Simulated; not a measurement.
Reaction (isomerisation): `FC1(Cl)CO1` → `O/C=C(/F)Cl`

Calculated with an electronic-structure code (gas phase, PBE0-D4/def2-TZVP geometries, no zero-point term in ΔE). CBS: MP2 limit from def2 TZ/QZ plus the TZ coupled-cluster correction, frozen cores. Functionals use def2-TZVPP. Each species was taken in one conformer, which may not be the lowest.

```
        level  ΔE (kJ/mol)
    revPBE-D4        -27.5
 CAM-B3LYP-D4        -32.4
      ωB97X-V        -16.0
       revPBE        -27.9
      r2SCANh        -24.7
      r2SCAN0        -23.2
HF/def2-QZVPP        -30.6
MP2/CBS(def2)        -26.3
```

Question: What does CCSD(T)/CBS give? (Estimate.)

Answer: The calculation gave: -31.6 kJ/mol. The listed levels differ from it by 4.1, -0.8, 15.6, 3.7, 6.9, 8.4, 1.0, 5.3 kJ/mol.

Question: What do rigid-rotor, harmonic-oscillator terms from PBE0-D4/def2-TZVP frequencies (298.15 K, 1 bar) make of the CCSD(T)/CBS value? (An estimate is asked.)

Answer: The calculation gave: ΔZPE = -0.3 kJ/mol, ΔH = -30.3 kJ/mol, ΔS = 12 J/(mol·K), ΔG = -33.8 kJ/mol.

Largest T1 diagnostic among the species: 0.012.

Leaving LDA and LC-ωPBE aside and taking each functional with its dispersion term where it has one, the values, not all of them listed here, spread over 27.3 kJ/mol, from BLYP-D4 to ωB97X-V. From BLYP to BHLYP (50 % exact exchange), in def2-TZVPP and without D4, ΔE moves by +8.9 kJ/mol.

CCSD(T)/CBS has its own doubt, a few kJ/mol and more with outer-core shells, so smaller differences from it don't rank the levels.

Wall times of runs on species here (7 atoms): revPBE-D4/def2-TZVPP single point (2 runs), 2.2 to 2.3 s each; PBE0-D4/def2-TZVPP single point (2 runs), 3.1 to 3.5 s each; wB97X-V/def2-TZVPP single point (2 runs), 8.5 to 9 s each; PBE0-D4/def2-TZVP vibrational analysis (2 runs), 2 to 2.1 min each. They ran on 2 threads of Arm Neoverse V1. The hosts were shared with other jobs. The program was a development build.
